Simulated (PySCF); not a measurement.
Several orderings of computed values.

Species are written as SMILES; each is one conformer at its optimised geometry, gas phase, non-relativistic unless stated; the electronic structure was computed with PySCF and density fitting.

Dipoles, sizes and rotational constants follow the conformer. The torsions of the flexible species, by atom-mapped SMILES:
- `[CH2:1]=[CH:2][C:3]([CH3:4])=[C:5]=[CH:6][CH:7]=[O:8]`: C1–C2–C3–C4 -1°, C5–C6–C7–O8 178°
- `[CH3:1][C:2](=[O:3])[c:4]1[n:5][n:6][c:7]([C:8]#[N:9])[o:10]1`: C1–C2–C4–N5 0°
- `[CH3:1][O:2][C:3]1=[CH:4][C:5]([CH3:6])=[CH:7][SiH2:8]1`: C1–O2–C3–C4 0°
- `[OH:1][CH2:2][c:3]1[cH:4][cH:5][cH:6][cH:7][cH:8]1`: O1–C2–C3–C4 -88°, H–O1–C2–C3 -53°
- `[CH2:1]=[CH:2][CH2:3][c:4]1[cH:5][cH:6][cH:7][o:8]1`: C1–C2–C3–C4 123°, C2–C3–C4–C5 -77°
- `[F:1][c:2]1[cH:3][o:4][n:5][c:6]1[CH:7]1[CH2:8][CH2:9]1`: N5–C6–C7–C8 -34°
- `[F:1][c:2]1[o:3][n:4][cH:5][c:6]1[CH:7]1[CH2:8][CH2:9]1`: C5–C6–C7–C8 35°
- `[CH3:1][SiH2:2][c:3]1[cH:4][cH:5][c:6]([CH3:7])[o:8]1`: C1–Si2–C3–C4 -130°
- `[CH2:1]=[CH:2]/[CH:3]=[CH:4]\[C:5](=[CH2:6])[O:7][SiH3:8]`: C1–C2–C3–C4 180°, C3–C4–C5–C6 180°, C4–C5–O7–Si8 180°

**Question.** Rank by HOMO energy, highest first (PBE0/def2-SVPD at GFN2-xTB geometries).
A. `COC1=CC(C)=C[SiH2]1`
B. `CC(C=C)=C=CC=O`
C. `CC(=O)c1nnc(C#N)o1`
D. `O=C=S`
E. `OCc1ccccc1`
F. `O=CC#CC1CCC1`

**Answer.** A (-5.89 eV), B (-7.10 eV), E (-7.36 eV), F (-7.80 eV), C (-8.68 eV), D (-8.84 eV).

**Question.** By how much do the two ends of that ranking differ?

**Answer.** By 2.95 eV, between `COC1=CC(C)=C[SiH2]1` and `O=C=S`.

**Question.** Rank by electronic spatial extent ⟨r²⟩ about the centre of nuclear charge, highest first (PBE0/def2-SVPD at GFN2-xTB geometries).
A. `O=C=S`
B. `O=CC#CC1CCC1`
C. `COC1=CC(C)=C[SiH2]1`
D. `CC(=O)c1nnc(C#N)o1`
E. `C=CC(=C=CC=O)C`
F. `Fc1oncc1C1CC1`
G. `FC1=CON=C1C1CC1`
H. `C=CCC1=CC=CO1`

**Answer.** D (1550 bohr²), E (1436 bohr²), B (1397 bohr²), C (1322 bohr²), F (1164 bohr²), G (1150 bohr²), H (1078 bohr²), A (198 bohr²).

**Question.** Rank by HOMO–LUMO gap, highest first (PBE0/def2-SVPD at GFN2-xTB geometries).
A. `CC(=O)c1nnc(o1)C#N`
B. `C=CC(C)=C=CC=O`
C. `COC1=CC(C)=C[SiH2]1`
D. `Fc1oncc1C1CC1`

**Answer.** D (6.75 eV), B (5.44 eV), A (5.33 eV), C (4.95 eV).

**Question.** Give the two extremes of that set in kcal/mol.

**Answer.** `COC1=CC(C)=C[SiH2]1`: 114 kcal/mol; `Fc1oncc1C1CC1`: 156 kcal/mol.

**Question.** Rank by lowest singlet excitation, highest first (TDDFT PBE0/def2-SVPD at GFN2-xTB geometries).
A. `COC1=CC(C)=C[SiH2]1`
B. `OCc1ccccc1`
C. `CC(=O)c1nnc(C#N)o1`
D. `Fc1oncc1C1CC1`
E. `O=CC#CC1CCC1`

**Answer.** D (5.98 eV), B (5.48 eV), A (4.04 eV), E (3.81 eV), C (3.55 eV).

**Question.** By how much do the two ends of that ranking differ?

**Answer.** By 2.43 eV, between `Fc1oncc1C1CC1` and `CC(=O)c1nnc(C#N)o1`.

**Question.** Rank by dipole moment, lowest first (PBE0/def2-SVPD at GFN2-xTB geometries).
A. `COC1=CC(C)=C[SiH2]1`
B. `Fc1oncc1C1CC1`
C. `C=CCc1ccco1`
D. `FC1=CON=C1C1CC1`
E. `O=C=S`
F. `O=CC#CC1CCC1`

**Answer.** C (0.43 D), E (0.81 D), D (1.37 D), A (1.70 D), B (3.57 D), F (4.29 D).

**Question.** By how much do the two ends of that ranking differ?

**Answer.** By 3.86 D, between `O=CC#CC1CCC1` and `C=CCc1ccco1`.

**Question.** Rank by smallest rotational constant, highest first (GFN2-xTB).
A. `OCC1=CC=CC=C1`
B. `O(C(=C)/C=C\C=C)[SiH3]`
C. `S=C=O`
D. `C[SiH2]c1ccc(C)o1`

**Answer.** C (6.221 GHz), A (1.229 GHz), D (0.849 GHz), B (0.757 GHz).

**Question.** By how much do the two ends of that ranking differ?

**Answer.** By 5.464 GHz, between `O=C=S` and `C=C/C=C\C(=C)O[SiH3]`.

Run times: 11 timed runs behind this (inputs of 3 to 18 atoms) took 2.8 s to 2.1 min of wall time each (median 49 s), on one thread of various AMD EPYC, Arm Neoverse and Intel Xeon processors (where recorded). Some hosts were shared, so the times are rough.
